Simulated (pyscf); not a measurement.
Elementary routes open to H₂B–Cl + NH₃ in the gas phase (singlet surface):
A. H₂N–BH–Cl + H₂ (B–H, H–N broken; B–N, H–H formed)
B. H₂B–NH₂ + HCl (B–Cl, H–N broken; B–N, Cl–H formed)

Structures and frequencies: ωB97X-D3(BJ)/def2-SVP in PySCF.

Rank the routes by free-energy barrier at 900 K, lowest first, for ωB97M-D3(BJ)/def2-TZVP energies (ideal gas, 1 atm, RRHO with modes under 100 cm⁻¹ raised to 100, one conformer, R ln 2 for chiral ones without a mode under 150 cm⁻¹).

B (31.6 kcal/mol), A (42.8 kcal/mol)

Route B is the fastest of these, ahead of the next by 11.2 kcal/mol. The most stable products are those of A (ΔG = -27.2 kcal/mol), whose barrier is 11.2 kcal/mol higher: the kinetic and the thermodynamic product differ. At 298 K B is still the fastest. A: On the reactant side the descent ends in an adduct with a B–N contact, 30.5 kcal/mol under the separated species and 43.3 kcal/mol under the saddle at ωB97X-D3(BJ)/def2-TZVP. B: On the reactant side the descent ends in the same H₃N–BH₂Cl adduct, but at a geometry above its lowest one, 28.5 kcal/mol under the separated species and 30.6 kcal/mol under the saddle at ωB97X-D3(BJ)/def2-TZVP. Only these routes are compared; each barrier is that of the saddle found, and lower ones may exist.
